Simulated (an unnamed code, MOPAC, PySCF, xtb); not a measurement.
Pair of molecules: NH3 (SMILES N) (first 4 atoms) with NH3 (SMILES N); geometry from B3LYP-D3(BJ)/def2-TZVP, rigid monomers moved along the line of their centres of mass till H2···N5 is 3.13 Å.
(charge 0, multiplicity 1):
```xyz
8

N     -0.203    -0.036     0.251
H      0.020     0.132     1.231
H      0.613    -0.455    -0.181
H     -0.340     0.866    -0.191
N     -0.068     0.090     4.361
H     -0.890    -0.500     4.304
H      0.632    -0.411     4.896
H     -0.321     0.918     4.889
```

Monomers are frozen at their geometry in the pair; levels with a basis set take the counterpoise correction. Rows marked so take none.

Rows in 6-31G* carry no dispersion term and start afresh at each structure (6-31G* with six Cartesian d functions). The state reached by PM7 isn't checked; PM7 holds dispersion and hydrogen-bond terms.

Programs: unnamed code (Gaussian orbitals); MOPAC for PM7 (differences of heats of formation); PySCF for 6-31G* rows; xtb for the GFN methods.

### Question
One of these levels gives -1.54 kcal/mol for the interaction energy. Name it.
(A) B3LYP/6-31G* (no counterpoise)
(B) GFN-FF
(C) PM7
(D) r2SCAN/def2-TZVPPD

### Answer
D, r2SCAN/def2-TZVPPD. The others give -1.89 (GFN-FF), -3.32 (PM7), -2.42 (B3LYP/6-31G* (no counterpoise))

The unnamed code is a first-principles code.
